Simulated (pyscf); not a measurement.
H₃C–O–RuH(=O)(=O)=O → O=Ru(=O)=O [singlet] + H₃C–OH, a 1,1-elimination (singlet surface; O–Ru, H–Ru broken, H–O formed). Optimised with ωB97X-D3(BJ)/def2-SVP in PySCF. Energies in eV from the reactant's lowest minimum found.

AM1 to PM7: differences of heats of formation from MOPAC. 

Quick PM7 single points give ΔE‡ = 0.53 eV and ΔE = +0.06 eV. What does ωB97M-D3(BJ)/def2-TZVP give, and how far is the quick result from it?

ωB97M-D3(BJ)/def2-TZVP gives ΔE‡ = 0.28 eV and ΔE = -2.16 eV. PM7 lies 0.26 eV over it in the barrier and 2.21 eV over it in the reaction energy, so on this step it does not hold to within 0.13 eV. ωB97M-D3(BJ)/def2-TZVP has limits of its own. On the product side the descent ends in a complex, 0.20 eV under the separated species and 2.50 eV under the saddle at ωB97X-D3(BJ)/def2-TZVP. H₃C–O–RuH(=O)(=O)=O lies 3.63 eV over its isomer H₃C–O–Ru(=O)(=O)–OH [singlet] (electronic energy, ωB97M-D3(BJ)). This is the saddle that the search found; another between the same sides may lie lower. One closed-shell reference is unstable to symmetry breaking; treat the single-reference values with care. Elements past Kr carry the def2 core potentials, without spin-orbit coupling.
